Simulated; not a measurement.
Input file:

```yaml
crystal:
  periodic: [false, false, false]
  atoms:
    - {symbol: Si, position_ang: [0.000300, 0.019294, -0.019416]}
    - {symbol: H, position_ang: [-0.010866, 1.110152, 1.064363]}
    - {symbol: H, position_ang: [-0.026097, -1.679312, 1.690011]}
    - {symbol: H, position_ang: [0.017143, 1.103124, -1.110152]}
    - {symbol: H, position_ang: [0.011466, -1.071564, -1.103196]}
basis:
  gaussian: {orbitals: 6-31G}
total_charge: 1
magnetization: {spin_polarized: false, initial_magnetization: 1}
correlation: {method: sc_nevpt2, electrons: valence, active_space: {window: {electrons: 3, orbitals: 3}, states: [{multiplicity: 2, irrep: E1u, weights: [1]}]}}
scf: {omitted_lower_state_checks: [cluster_reference]}
```

```sh
$ dft run in.yaml --threads 1 --pin off --events-out ev --progress --plain --max-ram 2393MiB
```

One thing in this input was set wrong on purpose, beside settings that are merely unusual. What is the gravest fault, and what does the program do?

Irrep not in the group. How the run ends: stopped by an error.
```
these checks for a lower state are left out or cut short: cluster_reference
the irreps are read with x along [1.000, -0.003, 0.013], y along [0.007, -0.709, -0.705] and z along [0.011, 0.705, -0.709] of the geometry given
456 factors; integrals over basis functions are off by at most 5.7e-8 eV
mean field evaluation 1: about -7909.7411 eV, gradient 7.5e0 eV
mean field evaluation 2: about -7909.7419 eV, gradient 7.5e0 eV
mean field evaluation 4: about -7910.8550 eV, gradient 1.2e0 eV
mean field evaluation 8: about -7910.8647 eV, gradient 7.3e-4 eV
mean field -7910.86465020 eV, -290.7189137182 hartree, gradient 9.0e-7 eV, S^2 0.750000; 0 other end points of the search recorded, 0 dependent functions left out
reference -7910.86465020 eV, -290.7189137182 hartree; 9, 8 occupied and 12, 13 virtual orbitals, 456 factors
Error: the irrep E1u is not accepted for these orbitals, which take A1, B1, B2, A2, or 1 to 4
```

The run behind this (5 atoms in its input) lasted 0.12 s of wall time on one thread of Intel Xeon 6975P-C. The host was shared, and the program was a development build.
